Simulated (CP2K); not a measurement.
# [SiH3]− (SMILES [SiH3-]) at 5 levels

Aim: a comparison of 5 runs (BLYP-D3(BJ)/DZVP-MOLOPT-SR-GTH, PBE/DZVP-MOLOPT-SR-GTH, PBE/TZV2P-MOLOPT-PBE-GTH, PBE0/TZV2P-MOLOPT-PBE0-GTH, revPBE-D3(BJ)/TZV2P-MOLOPT-PBE-GTH) of [SiH3]−. 

The results are computed with CP2K 2026.2.

**1. The system as given**

[SiH3]− has 4 atoms, charge -1, and is taken as a singlet. SMILES: `[SiH3-]`. Geometry: relaxed at PBE0-D4/def2-TZVPD.

Bond lengths: Si1–H2 1.546 Å, Si1–H3 1.546 Å, Si1–H4 1.546 Å. Angles: H2–Si1–H3 94.1°, H2–Si1–H4 94.1°, H3–Si1–H4 94.1°.

**2. A single-point energy at BLYP-D3(BJ)/DZVP-MOLOPT-SR-GTH (core potential) (run 1)**

Contents of molecule.inp:

```
&FORCE_EVAL
   METHOD QUICKSTEP
   &DFT
      BASIS_SET_FILE_NAME BASIS_MOLOPT
      POTENTIAL_FILE_NAME GTH_POTENTIALS
      CHARGE -1
      &QS
         METHOD GPW
         EPS_DEFAULT 1.0E-10
      &END
      &MGRID
         CUTOFF 400
         REL_CUTOFF 50
         NGRIDS 4
      &END
      &POISSON
         PERIODIC NONE
         POISSON_SOLVER WAVELET
      &END
      &SCF
         SCF_GUESS ATOMIC
         EPS_SCF 1.0E-06
         MAX_SCF 50
         &OT
            MINIMIZER DIIS
            PRECONDITIONER FULL_ALL
         &END
         &OUTER_SCF
            EPS_SCF 1.0E-06
            MAX_SCF 8
         &END
      &END
      &XC
         &XC_FUNCTIONAL BLYP
         &END
         &VDW_POTENTIAL
            POTENTIAL_TYPE PAIR_POTENTIAL
            &PAIR_POTENTIAL
               TYPE DFTD3(BJ)
               PARAMETER_FILE_NAME dftd3.dat
               REFERENCE_FUNCTIONAL BLYP
               R_CUTOFF 15
            &END
         &END
      &END
      &PRINT
         &MOMENTS
            PERIODIC F
            REFERENCE COM
            MAX_MOMENT 1
         &END
         &MO_CUBES
            NLUMO 5
            NHOMO -1
            WRITE_CUBE F
         &END
         &HIRSHFELD OFF
         &END
      &END
   &END
   &SUBSYS
      &CELL
         ABC 12 12 12
         PERIODIC NONE
      &END
      &COORD
         Si     0.539700    -0.050700    -0.300900
         H      0.426600     0.622300     1.085900
         H     -0.298500    -1.283700     0.106800
         H     -0.667800     0.712200    -0.891800
      &END
      &TOPOLOGY
         &CENTER_COORDINATES
         &END
      &END
      &KIND Si
         BASIS_SET DZVP-MOLOPT-SR-GTH-q4
         POTENTIAL GTH-BLYP-q4
      &END
      &KIND H
         BASIS_SET DZVP-MOLOPT-SR-GTH-q1
         POTENTIAL GTH-BLYP-q1
      &END
   &END
&END

&GLOBAL
   PROJECT_NAME molecule
   RUN_TYPE ENERGY
   PRINT_LEVEL MEDIUM
&END
```

Command:

```
$ OMP_NUM_THREADS=1 cp2k.psmp -i molecule.inp -o molecule.out
```

The program printed:

```text
CP2K| version string:                                       CP2K version 2026.2
[...]
 GLOBAL| Method name                                                        CP2K
[...]
 GLOBAL| Run type                                                         ENERGY
[...]
 DFT| Spin restricted Kohn-Sham (RKS) calculation                            RKS
 DFT| Multiplicity                                                             1
[...]
 DFT| Charge                                                                  -1
[...]
 FUNCTIONAL| BECKE88:
 FUNCTIONAL| LYP:
[...]
 QS| Method:                                                                 GPW
[...]
 QS| Density cutoff [a.u.]:                                                200.0
[...]
 QS| Relative density cutoff [a.u.]:                                        25.0
[...]
                             - Atoms:                                          4
[...]
                             - Spherical basis functions:                     28
[...]
 Number of electrons:                                                          8
[...]
     1 OT DIIS     0.15E+00    4.8     0.28393902        -4.6298489985 -4.63E+00
[...]
    28 OT DIIS     0.15E+00    3.9     0.00000090        -5.6255247807 -2.21E-11
  *** SCF run converged in    28 steps ***
[...]
  Overlap energy of the core charge distribution:               0.00000000620109
  Self energy of the core charge distribution:                -14.48941430474920
  Core Hamiltonian energy:                                      3.80857168683938
  Hartree energy:                                               7.45353446290936
  Exchange-correlation energy:                                 -2.39505939321333
  Dispersion energy:                                           -0.00315723869954
  Total energy:                                                -5.62552478071224
[...]
                     Mulliken Population Analysis
 #  Atom  Element  Kind  Atomic population                           Net charge
       1     Si       1          5.017549                             -1.017549
       2     H        2          0.994157                              0.005843
       3     H        2          0.994151                              0.005849
       4     H        2          0.994143                              0.005857
 # Total charge                              8.000000                 -1.000000
[...]
  Dipole moment [Debye]
    X=  0.4272457E+00 Y= -0.4017013E-01 Z= -0.2380654E+00  Total=      0.4907420
[...]
 HOMO - LUMO gap [eV] :    5.474556
 ENERGY| Total FORCE_EVAL ( QS ) energy [hartree]             -5.625524780712237
[...]
```

Wall time 1.9 min (1 thread of Arm Neoverse N1, shared host); peak memory 1.2 GiB.

**3. The energy at PBE/DZVP-MOLOPT-SR-GTH (core potential) (run 2)**

Contents of qs.inp:

```
&GLOBAL
   PROJECT_NAME qs
   RUN_TYPE ENERGY
   PRINT_LEVEL MEDIUM
&END GLOBAL

&FORCE_EVAL
   METHOD QS
   &DFT
      BASIS_SET_FILE_NAME BASIS_MOLOPT
      POTENTIAL_FILE_NAME GTH_POTENTIALS
      CHARGE -1
      MULTIPLICITY 1
      &QS
         METHOD GPW
         EPS_DEFAULT 1.0E-10
      &END QS
      &MGRID
         CUTOFF 400
         REL_CUTOFF 50
         NGRIDS 4
      &END MGRID
      &POISSON
         PERIODIC NONE
         POISSON_SOLVER WAVELET
      &END POISSON
      &SCF
         SCF_GUESS ATOMIC
         EPS_SCF 1.0E-06
         MAX_SCF 150
         ADDED_MOS 10
         &DIAGONALIZATION
            ALGORITHM STANDARD
         &END DIAGONALIZATION
         &MIXING
            METHOD BROYDEN_MIXING
            ALPHA 0.2
            NBUFFER 4
         &END MIXING
      &END SCF
      &XC
         &XC_FUNCTIONAL PBE
         &END XC_FUNCTIONAL
      &END XC
      &PRINT
         &MOMENTS
            PERIODIC F
            REFERENCE COM
            MAX_MOMENT 1
         &END MOMENTS
         &MO ON
            ENERGIES T
            OCCUPATION_NUMBERS T
            NDIGITS 6
            &EACH
               QS_SCF 0
            &END EACH
            ADD_LAST NUMERIC
         &END MO
         &HIRSHFELD OFF
         &END HIRSHFELD
      &END PRINT
   &END DFT
   &SUBSYS
      &CELL
         ABC [angstrom] 12 12 12
         PERIODIC NONE
      &END CELL
      &COORD
         UNIT bohr
         Si     1.0198852    -0.0958091    -0.5686186
         H      0.8061572     1.1759766     2.0520536
         H     -0.5640832    -2.4258414     0.2018228
         H     -1.2619591     1.3458629    -1.6852578
      &END COORD
      &TOPOLOGY
         &CENTER_COORDINATES
         &END CENTER_COORDINATES
      &END TOPOLOGY
      &KIND Si
         BASIS_SET DZVP-MOLOPT-SR-GTH-q4
         POTENTIAL GTH-PBE-q4
      &END KIND
      &KIND H
         BASIS_SET DZVP-MOLOPT-SR-GTH-q1
         POTENTIAL GTH-PBE-q1
      &END KIND
   &END SUBSYS
&END FORCE_EVAL
```

Command:

```
$ OMP_NUM_THREADS=1 cp2k.psmp -i qs.inp > qs.out 2>&1
```

The program printed:

```text
CP2K| version string:                                       CP2K version 2026.2
[...]
 GLOBAL| Method name                                                        CP2K
[...]
 GLOBAL| Run type                                                         ENERGY
[...]
 DFT| Spin restricted Kohn-Sham (RKS) calculation                            RKS
 DFT| Multiplicity                                                             1
[...]
 DFT| Charge                                                                  -1
[...]
 FUNCTIONAL| PBE:
 QS| Method:                                                                 GPW
[...]
 QS| Density cutoff [a.u.]:                                                200.0
[...]
 QS| Relative density cutoff [a.u.]:                                        25.0
[...]
                             - Atoms:                                          4
[...]
                             - Spherical basis functions:                     28
[...]
 Number of electrons:                                                          8
[...]
     1 NoMix/Diag. 0.20E+00    5.1     1.05147797        -5.2800400132 -5.28E+00
[...]
    25 Broy./Diag. 0.20E+00    5.2     0.00000063        -5.6483093539 -1.20E-07
  *** SCF run converged in    25 steps ***
[...]
  Overlap energy of the core charge distribution:               0.00000000620109
  Self energy of the core charge distribution:                -14.48941430474920
  Core Hamiltonian energy:                                      3.77481210504652
  Hartree energy:                                               7.47607516113565
  Exchange-correlation energy:                                 -2.40978232153710
  Total energy:                                                -5.64830935390303
[...]
                     Mulliken Population Analysis
 #  Atom  Element  Kind  Atomic population                           Net charge
       1     Si       1          5.092107                             -1.092107
       2     H        2          0.969303                              0.030697
       3     H        2          0.969298                              0.030702
       4     H        2          0.969292                              0.030708
 # Total charge                              8.000000                 -1.000000
[...]
  Dipole moment [Debye]
    X=  0.3611755E+00 Y= -0.3396324E-01 Z= -0.2012355E+00  Total=      0.4148457
 ENERGY| Total FORCE_EVAL ( QS ) energy [hartree]             -5.648309353903031
[...]
```

Wall time 2.1 min (1 thread of Arm Neoverse N1, shared host); peak memory 1.8 GiB.

Runs 3 to 4 aren't shown in full; the table further down has their settings and results.

**4. The energy at revPBE-D3(BJ)/TZV2P-MOLOPT-PBE-GTH (core potential) (run 5)**

Contents of molecule.xyz:

```xyz
4

Si     0.539700    -0.050700    -0.300900
H      0.426600     0.622300     1.085900
H     -0.298500    -1.283700     0.106800
H     -0.667800     0.712200    -0.891800
```

Contents of qs.inp:

```
&GLOBAL
   PROJECT qs
   RUN_TYPE ENERGY
   PRINT_LEVEL MEDIUM
&END

&FORCE_EVAL
   METHOD Quickstep
   &DFT
      BASIS_SET_FILE_NAME BASIS_MOLOPT_UZH
      POTENTIAL_FILE_NAME POTENTIAL_UZH
      CHARGE -1
      MULTIPLICITY 1
      &QS
         METHOD GPW
         EPS_DEFAULT 1.0E-10
      &END
      &MGRID
         CUTOFF 400
         REL_CUTOFF 50
         NGRIDS 4
      &END
      &POISSON
         PERIODIC NONE
         POISSON_SOLVER WAVELET
      &END
      &SCF
         SCF_GUESS ATOMIC
         EPS_SCF 1.0E-06
         MAX_SCF 150
         ADDED_MOS 10
         &DIAGONALIZATION
            ALGORITHM STANDARD
         &END
         &MIXING
            METHOD BROYDEN_MIXING
            ALPHA 0.3
            NBUFFER 8
         &END
      &END
      &XC
         &XC_FUNCTIONAL
            &PBE
               PARAMETRIZATION REVPBE
            &END
         &END
         &VDW_POTENTIAL
            POTENTIAL_TYPE PAIR_POTENTIAL
            &PAIR_POTENTIAL
               TYPE DFTD3(BJ)
               PARAMETER_FILE_NAME dftd3.dat
               REFERENCE_FUNCTIONAL revPBE
               R_CUTOFF 15
            &END
         &END
      &END
      &PRINT
         &MOMENTS
            PERIODIC F
            REFERENCE COM
            MAX_MOMENT 1
         &END
         &MO ON
            ENERGIES T
            OCCUPATION_NUMBERS T
            NDIGITS 6
            &EACH
               QS_SCF 0
            &END
            ADD_LAST NUMERIC
         &END
         &HIRSHFELD OFF
         &END
      &END
   &END
   &SUBSYS
      &CELL
         ABC [angstrom] 12 12 12
         PERIODIC NONE
      &END
      &TOPOLOGY
         COORD_FILE_NAME molecule.xyz
         COORD_FILE_FORMAT XYZ
         &CENTER_COORDINATES
         &END
      &END
      &KIND Si
         BASIS_SET TZV2P-MOLOPT-PBE-GTH-q4
         POTENTIAL GTH-PBE-q4
      &END
      &KIND H
         BASIS_SET TZV2P-MOLOPT-PBE-GTH-q1
         POTENTIAL GTH-PBE-q1
      &END
   &END
&END
```

Command:

```
$ OMP_NUM_THREADS=1 cp2k.psmp -i qs.inp > qs.out 2>&1
```

The program printed:

```text
CP2K| version string:                                       CP2K version 2026.2
[...]
 GLOBAL| Method name                                                        CP2K
[...]
 GLOBAL| Run type                                                         ENERGY
[...]
 DFT| Spin restricted Kohn-Sham (RKS) calculation                            RKS
 DFT| Multiplicity                                                             1
[...]
 DFT| Charge                                                                  -1
[...]
 FUNCTIONAL| PBE:
[...]
 QS| Method:                                                                 GPW
[...]
 QS| Density cutoff [a.u.]:                                                200.0
[...]
 QS| Relative density cutoff [a.u.]:                                        25.0
[...]
                             - Atoms:                                          4
[...]
                             - Spherical basis functions:                     71
[...]
 Number of electrons:                                                          8
[...]
     1 NoMix/Diag. 0.30E+00    5.4     0.82026756        -5.5855847341 -5.59E+00
[...]
    19 Broy./Diag. 0.30E+00    6.0     0.00000057        -5.6896140099 -1.32E-06
  *** SCF run converged in    19 steps ***
[...]
  Overlap energy of the core charge distribution:               0.00000000631256
  Self energy of the core charge distribution:                -14.47730672212419
  Core Hamiltonian energy:                                      3.65087035084470
  Hartree energy:                                               7.54088103458144
  Exchange-correlation energy:                                 -2.40020703844705
  Dispersion energy:                                           -0.00385164103245
  Total energy:                                                -5.68961400986499
[...]
                     Mulliken Population Analysis
 #  Atom  Element  Kind  Atomic population                           Net charge
       1     Si       1          4.638316                             -0.638316
       2     H        2          1.120542                             -0.120542
       3     H        2          1.120561                             -0.120561
       4     H        2          1.120580                             -0.120580
 # Total charge                              8.000000                 -1.000000
[...]
  Dipole moment [Debye]
    X= -0.4422768E-01 Y=  0.4135831E-02 Z=  0.2496834E-01  Total=      0.0509570
 ENERGY| Total FORCE_EVAL ( QS ) energy [hartree]             -5.689614009864995
[...]
```

Run time: 1.8 min. Hardware: 1 thread of Arm Neoverse N1, shared host; peak memory 2.3 GiB.

**5. The series**

```csv
run,level,core potential,iteration cap,energy (Eh),HOMO energy (eV),LUMO energy (eV),HOMO–LUMO gap (eV),wall time
1,BLYP-D3(BJ)/DZVP-MOLOPT-SR-GTH (core potential),GTH-BLYP,50,-5.625525,2.21,7.69,5.47,1.9 min
2,PBE/DZVP-MOLOPT-SR-GTH (core potential),GTH-PBE,150,-5.648309,2.02,7.48,5.46,2.1 min
3,PBE/TZV2P-MOLOPT-PBE-GTH (core potential),GTH-PBE,40,-5.665675,1.41,5.59,4.18,96 s
4,PBE0/TZV2P-MOLOPT-PBE0-GTH (core potential),GTH-PBE0,100,-5.674601,0.55,6.63,6.08,1.8 min
5,revPBE-D3(BJ)/TZV2P-MOLOPT-PBE-GTH (core potential),GTH-PBE,150,-5.689614,1.43,5.63,4.20,1.8 min
```

**6. Results**

```
                                                    quantity          value
                                         run 5: total energy    -5.68961 Eh
                                          run 5: HOMO energy        1.43 eV
                                          run 5: LUMO energy        5.63 eV
run 5: HOMO–LUMO gap (to an unbound level, set by the basis)        4.20 eV
                                    run 5: dispersion energy  -10.11 kJ/mol
```

The HOMO–LUMO gap runs from 4.18 eV (PBE/TZV2P-MOLOPT-PBE-GTH) to 6.08 eV (PBE0/TZV2P-MOLOPT-PBE0-GTH). The two ends differ in method and basis. The empty levels of an anion lie above zero and hang on the basis. Totals of different functionals can't be ranked against each other. In all runs the HOMO lies above zero, from self-interaction, a short basis or an electron that isn't bound. All runs together took 9.2 min, the longest 2.1 min.
